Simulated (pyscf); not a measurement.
Structures and frequencies: ωB97X-D3(BJ)/def2-SVP in PySCF.

**Question.** PBE/def2-TZVP puts the barrier of `[NH2][Ti]([NH2])([NH2])[NH2]` + `[CH3][CH2][NH][CH2][CH3]` → `[CH3][CH2][N]([CH2][CH3])[Ti]([NH2])([NH2])[NH2]` + `[NH3]` (four-centre exchange; singlet surface; N–Ti, H–N broken, N–Ti, H–N formed) at 10.0 kcal/mol and the reaction energy at -0.9 kcal/mol, from the separated reactants. What do PBE0-D3(BJ)/def2-TZVP, M06-2X/def2-TZVP, ωB97M-D3(BJ)/def2-TZVP give on the same structures?

**Answer.** PBE0-D3(BJ): ΔE‡ = 4.6 kcal/mol, ΔE = -3.2 kcal/mol; M06-2X: ΔE‡ = 5.0 kcal/mol, ΔE = -2.0 kcal/mol; ωB97M-D3(BJ): ΔE‡ = 7.3 kcal/mol, ΔE = -2.0 kcal/mol. PBE's barrier lies over all of them, by 2.7 to 5.4 kcal/mol. Its reaction energy lies over all of them, by 1.1 to 2.3 kcal/mol. On the reactant side the descent ends in an adduct with a N–Ti contact, 9.3 kcal/mol under the separated species and 13.5 kcal/mol under the saddle at ωB97X-D3(BJ)/def2-TZVP. On the product side the descent ends in an adduct with a N–Ti contact, 10.2 kcal/mol under the separated species and 18.4 kcal/mol under the saddle at ωB97X-D3(BJ)/def2-TZVP. What is counted as formed (N–Ti) is already present as a longer contact in the reactant adduct; forming that adduct is a step of its own. What is counted as broken (N–Ti) persists as a longer contact in the product adduct; parting that adduct is a step of its own. At ωB97X-D3(BJ) the barrier from the zero used here is 4.3 kcal/mol. H₃C–CH₂–NH–CH₂–CH₃ lies 6.7 kcal/mol over its isomer H₃C–CH(CH₃)–CH₂–NH₂, and others may lie lower still (electronic energy, ωB97M-D3(BJ)). This is the saddle that the search found; another between the same sides may lie lower.
